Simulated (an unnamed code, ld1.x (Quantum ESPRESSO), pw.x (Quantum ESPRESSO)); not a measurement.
Equation-of-state test of one TM potential (At)

astatine (At), norm-conserving Troullier–Martins (Kleinman–Bylander form), made with ld1.x (Quantum ESPRESSO) 7.5 (LDA (PW92), scalar-relativistic). Core [Xe] 4f14 5d10, reference 6s2 6p5. Waves: 6p (bound): rc 2.15 bohr; 6s (bound): rc 2.30 bohr. Local part: the s channel. Core correction: a·sin(br)/r model core inside 1.70 bohr.

Crystal test: diamond At in pw.x 7.5, no spin, 8³ k-points, Fermi–Dirac smearing 0.01 Ry, cutoffs 50/200 Ry. The reference is all-electron LAPW (unnamed code) with the same functional, mesh and smearing; V0 and B0 come from Birch–Murnaghan fits to the pressures at five volumes. Errors are pseudo minus all-electron; Δ is the rms difference of the E(V) curves that follow from these fits, minima aligned, over ±6 % about the mean V0. Mesh and smearing are coarse, so the numbers serve the comparison and aren't converged zero-temperature values; the lattice is a test structure that the element need not adopt.

All-electron: a0 = 7.851 Å (V0 = 60.49 Å³/atom), B0 = 14.9 GPa.

Q: How far does the potential miss the all-electron equation of state?

A: mean pressure error (GPa): -4.12. The pressure does not cross zero within the volumes sampled, so no fit is given. This is a poor potential for the solid. The pseudo pressure rises with volume over the whole range, a mechanical instability.

```tsv
V (Å³/atom)	P all-electron (GPa)	P pseudo (GPa)
57.437	0.88	-4.13
58.949	0.41	-4.10
60.460	0.01	-4.06
61.971	-0.34	-4.02
63.483	-0.63	-3.97
```

Q: At the middle volume, how do free energy and pressure move when the wave cutoff is lowered (ecutrho kept at four times it)?

A:

```
cutoff (Ry)  shift of F (meV/atom)  shift of P (GPa)
         22                 +202.3             -1.24
         30                  +32.1             -0.35
         40                  +10.0             -0.00
```

The run at the middle volume (29 k-points, 6 iterations) took about 18 s on one core of a shared host (Neoverse-V2, 32 threads, 247 GiB, load 11).
